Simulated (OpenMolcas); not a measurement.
# triplet [CH3]+: levels of theory compared

Wanted: a comparison of 6 runs (UHF/6-31G, UPBE/6-31G, UPBE0/6-31G, USVWN5/6-31G, ROMP2/6-31G, ROCCSD(T)/6-31G) of triplet [CH3]+. 

The calculation is run with OpenMolcas 26.06.

**1. The structure to begin with**

[CH3]+: 4 atoms, total charge +1, spin state triplet. SMILES of the parent species: `[CH3+]`. Geometry: relaxed at GFN2-xTB. That shape belongs to the parent species and isn't relaxed for this state.

Bond lengths: C1–H2 1.103 Å, C1–H3 1.103 Å, C1–H4 1.103 Å. Angles: H2–C1–H3 119.9°, H2–C1–H4 120.1°, H3–C1–H4 120.0°.

**2. A single-point energy at UHF/6-31G (run 1)**

test.inp reads:

```
&GATEWAY
 BasLib
 $CurrDir
 Coord
 4
 angstrom
 C        0.000420      -0.000440      -0.000010
 H        0.271950       0.604130       0.882170
 H       -1.001660       0.102540      -0.449280
 H        0.729290      -0.706230      -0.432890
 Basis
 6-31G
 Group
 NoSym

&SEWARD

&SCF
 UHF
 Charge
 1
 Spin
 3
 Thresholds
 1e-10 1e-07 1e-07 1e-05
 PrOrbitals
 1 1
```

The basis set 6-31G is read from a file made from the Basis Set Exchange's data (not shown).

The run is started by

```bash
$ export MOLCAS_MEM=1860
$ pymolcas test.inp > test.log
```

The log of the run:

```text
--- Start Module: gateway ---
[...]
--- Stop Module: gateway /rc=_RC_ALL_IS_WELL_ ---
--- Start Module: seward ---
[...]
      Basis functions           15
--- Stop Module: seward /rc=_RC_ALL_IS_WELL_ ---
--- Start Module: scf ---
[...]
       Convergence after 107 Iterations
[...]
::    Total SCF energy                                -39.0349451314
[...]
      Total spin, S                                     1.0027256452
[...]
      Total electronic charge=    8.000000
      Total            charge=    1.000000
[...]
      Dipole Moment (debye):
      Origin of the operator (angstrom)=    0.0003   -0.0003   -0.0000
                   X= -8.2962E-01               Y=  2.0433E-01               Z= -2.2998E-01           Total=  8.8482E-01
      Center of Charge (angstrom)
[...]
--- Stop Module: scf /rc=_RC_ALL_IS_WELL_ ---
[...]
```

Wall time 3 s (1 thread of Arm Neoverse V2, shared host); peak memory 0.37 GiB.

**3. A single-point energy at UPBE/6-31G (run 2)**

test.inp reads:

```
&GATEWAY
BasLib=$CurrDir
Coord
4
angstrom
C        0.000420      -0.000440      -0.000010
H        0.271950       0.604130       0.882170
H       -1.001660       0.102540      -0.449280
H        0.729290      -0.706230      -0.432890
Basis=6-31G
Group=NoSym
&SEWARD
GridInput
Grid=UltraFine
End of Grid
&SCF
UHF
Charge=1
Spin=3
KSDFT=PBE
Thresholds=1e-10 1e-07 1e-07 1e-05
PrOrbitals=1 1
```

The basis set 6-31G is read from a file made from the Basis Set Exchange's data (not shown).

The run is started by

```bash
$ export MOLCAS_MEM=1860
$ pymolcas test.inp > test.log
```

The log of the run:

```text
--- Start Module: gateway ---
[...]
--- Stop Module: gateway /rc=_RC_ALL_IS_WELL_ ---
--- Start Module: seward ---
[...]
      Basis functions           15
--- Stop Module: seward /rc=_RC_ALL_IS_WELL_ ---
--- Start Module: scf ---
[...]
       Convergence after  33 Iterations
[...]
::    Total KS-DFT energy                             -39.2250768586
[...]
      Total spin, S                                     1.0012906132
[...]
      Total electronic charge=    8.000000
      Total            charge=    1.000000
[...]
      Dipole Moment (debye):
      Origin of the operator (angstrom)=    0.0003   -0.0003   -0.0000
                   X= -1.8783E+00               Y=  2.0546E-01               Z= -8.2797E-01           Total=  2.0630E+00
      Center of Charge (angstrom)
[...]
--- Stop Module: scf /rc=_RC_ALL_IS_WELL_ ---
[...]
```

Run time: 8.4 s. Hardware: 1 thread of Arm Neoverse V2, shared host; peak memory 0.37 GiB.

Runs 3 to 5 aren't shown in full; the table further down has their settings and results.

**4. A single-point energy at ROCCSD(T)/6-31G (run 6)**

test.input reads:

```
>>> EXPORT MOLCAS_PRINT=2

&GATEWAY
 BASLIB
 $CurrDir
 COORD
 4
 angstrom
 C        0.000420      -0.000440      -0.000010
 H        0.271950       0.604130       0.882170
 H       -1.001660       0.102540      -0.449280
 H        0.729290      -0.706230      -0.432890
 BASIS
 6-31G
 GROUP
 NoSym

&SEWARD

&SCF
 UHF
 CHARGE
 1
 SPIN
 3
 THRESHOLDS
 1e-10 1e-07 1e-07 1e-05
 PRORBITALS
 1 1

&RASSCF
 FILEORB
 $Project.UnaOrb
 SPIN
 3
 NACTEL
 2 0 0
 INACTIVE
 3
 RAS2
 2
 OUTORBITALS
 Canonical
 ORBLISTING
 Nothing

&MOTRA
 JOBIPH
 FROZEN
 1

&CCSDT
 CCT
 TRIPLES
 3
 ITERATIONS
 80
 ACCURACY
 1e-08
 EXTRAPOLATION
 5 4
```

The basis set 6-31G is read from a file made from the Basis Set Exchange's data (not shown).

The run is started by

```bash
$ export MOLCAS_MEM=1860
$ pymolcas test.input > test.log
```

The log of the run:

```text
--- Start Module: gateway ---
[...]
--- Stop Module: gateway /rc=_RC_ALL_IS_WELL_ ---
[...]
      Basis functions           15
[...]
       Convergence after 107 Iterations
[...]
::    Total SCF energy                                -39.0349451314
[...]
      Total spin, S                                     1.0027256452
[...]
      Number of active orbitals                  2
[...]
      Spin quantum number                      1.0
[...]
      Active orbitals                            2
[...]
      Number of CSFs                             1
[...]
      Number of root(s) required                 1
[...]
      Convergence after 13 iterations
[...]
      printout of CI-coefficients larger than  0.05 for root  1
      energy=     -39.031837
      conf/sym  11     Coeff  Weight
             1  uu   1.00000 1.00000
      Natural orbitals and occupation numbers for root  1
      sym 1:   1.000000   1.000000
      ************************************************************************************************************************
      *                                                    Final results                                                     *
[...]
::    RASSCF root number  1 Total energy:    -39.03183695
[...]
      Total electronic charge=    8.000000
      Total            charge=    1.000000
[...]
      Dipole Moment (debye):
      Origin of the operator (angstrom)=    0.0003   -0.0003   -0.0000
                   X= -8.3828E-01               Y=  9.6522E-02               Z= -3.6462E-01           Total=  9.1923E-01
      Center of Charge (angstrom)
[...]
--- Start Module: motra ---
[...]
--- Start Module: ccsdt ---
[...]
      Convergence after                    25  Iterations
      Total energy (diff) :     -39.11015522      -0.00000000
[...]
 METHOD                       : CCSD+T(CCSD)+<T3(1)WT1>+<T3(1)UT2> = CCSD(T)
[...]
       CCSD     =       -39.1101552220125
[...]
```

Run time: 3.9 s. Hardware: 1 thread of Arm Neoverse V2, shared host; peak memory 0.37 GiB.

**5. All runs side by side**

| run | level | integration grid | frozen core orbitals | energy (Eh) | HOMO energy (eV) | ⟨S²⟩ | wall time |
| --- | --- | --- | --- | --- | --- | --- | --- |
| 1 | UHF/6-31G | – | – | -39.034945 | -21.09 | 2.008 | 3 s |
| 2 | UPBE/6-31G | UltraFine | – | -39.225077 | -15.16 | 2.004 | 8.4 s |
| 3 | UPBE0/6-31G | UltraFine | – | -39.233143 | -16.81 | 2.003 | 7.5 s |
| 4 | USVWN5/6-31G | UltraFine | – | -38.879206 | -15.11 | 2.002 | 7.2 s |
| 5 | ROMP2/6-31G | – | 1 | -39.095873 | – | – | 3.9 s |
| 6 | ROCCSD(T)/6-31G | – | 1 | -39.111008 | – | – | 3.9 s |

**6. What came out**

| quantity | value |
| --- | --- |
| run 6: total energy | -39.11101 Eh |
| run 6: (T) correction | -0.85 mEh |

In words: Totals of different functionals can't be ranked against each other. All runs together took 34 s, the longest 8.4 s.
